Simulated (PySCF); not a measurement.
# C2HO (SMILES [CH]=C=O): U-wB97X-V/STO-3G

Aim: the vertical doublet–quartet gap of C2HO at U-wB97X-V/STO-3G, from 2 runs. Input form: a Python script.

The results are computed with PySCF 2.14.0.

8 further runs of the same task are left out: 1 that didn't finish, 7 set aside as unsound or not needed.

### 1 The molecule

The species is C2HO (4 atoms), meant as a doublet with charge 0. As SMILES, `[CH]=C=O`. Geometry: relaxed at GFN2-xTB.

Bond lengths: C1–C2 1.249 Å, C2–O3 1.178 Å, C1–H4 1.047 Å. Angles: C1–C2–O3 178.3°, C2–C1–H4 174.3°.

### 2 The energy at U-wB97X-V/STO-3G

File start.xyz:

```xyz
4

C     -0.171760     0.572650    -0.276810
C      0.131610    -0.508290     0.271360
O      0.396050    -1.519020     0.814760
H     -0.355890     1.454670    -0.809310
```

File run.py:

```python
from pyscf import gto, dft

mol = gto.M(
    atom='start.xyz',
    verbose=3,
    spin=1,
    max_memory=1860,
    basis='sto-3g',
    charge=0,
)

mf = dft.UKS(mol)
mf.xc = 'wb97x-v'
mf.grids.level = 5
mf.conv_tol = 1e-10
mf.nlcgrids.level = 1
mf.kernel()
if not mf.converged:
    mf = mf.newton().run(mf.mo_coeff, mf.mo_occ)

e_final = mf.e_tot
print('E = %.10f Eh' % e_final)
```

Started as:

```
$ OMP_NUM_THREADS=1 python run.py
```

The program printed:

```text
converged SCF energy = -149.857720047679  <S^2> = 0.77265839  2S+1 = 2.0225315
E = -149.8577200477 Eh
```

It took 29 s on 1 thread of Intel Xeon Platinum 8259CL at 2.50GHz (Skylake/Cascade Lake), shared host; peak memory 0.19 GiB.

### 3 The quartet, same level

File calc.py:

```python
from pyscf import gto, dft

mol = gto.M(
    atom='''
C     -0.324579     1.082152    -0.523095
C      0.248707    -0.960529     0.512796
O      0.748426    -2.870532     1.539673
H     -0.672535     2.748928    -1.529374
''',
    unit='bohr',
    verbose=3,
    max_memory=1860,
    basis='sto-3g',
    spin=3,
)

ks = dft.UKS(mol)
ks.xc = 'wb97x-v'
ks.nlcgrids.level = 1
ks.grids.level = 5
ks.conv_tol = 1e-10
ks.kernel()
if not ks.converged:
    ks = ks.newton().run(ks.mo_coeff, ks.mo_occ)

e_tot = ks.e_tot
print('E(%s) = %.9f' % ('WB97X-V', e_tot))
```

Started as:

```
$ OMP_NUM_THREADS=1 python calc.py
```

The program printed:

```text
WARN: HOMO 0.202851906445789 >= LUMO -0.182205962728858

converged SCF energy = -149.637072127942  <S^2> = 3.7736539  2S+1 = 4.0118095
E(WB97X-V) = -149.637072128
```

Run time: 39 s. Hardware: 1 thread of Intel Xeon Platinum 8259CL at 2.50GHz (Skylake/Cascade Lake), shared host; peak memory 0.19 GiB.

### 4 Results

Level: U-wB97X-V/STO-3G.

```
                                        quantity          value
                           doublet: total energy  -149.85772 Eh
                          doublet: dipole moment         1.21 D
     doublet: HOMO energy (highest over α and β)       -6.57 eV
      doublet: LUMO energy (lowest over α and β)        1.31 eV
                                   doublet: ⟨S²⟩          0.773
                           quartet: total energy  -149.63707 Eh
                          quartet: dipole moment         1.56 D
     quartet: HOMO energy (highest over α and β)       -0.43 eV
      quartet: LUMO energy (lowest over α and β)        1.55 eV
                                   quartet: ⟨S²⟩          3.774
vertical energy of the quartet above the doublet       6.004 eV
```

What this shows: At this shape the quartet lies 6.00 eV (138 kcal/mol) above the doublet. In a minimal basis such a difference can be off by several eV, whatever the method. Mulliken charges (doublet) run from -0.13 on C1 to +0.13 on C2. Mulliken charges (quartet) run from -0.07 on O3 to +0.13 on H4; they depend strongly on the basis.
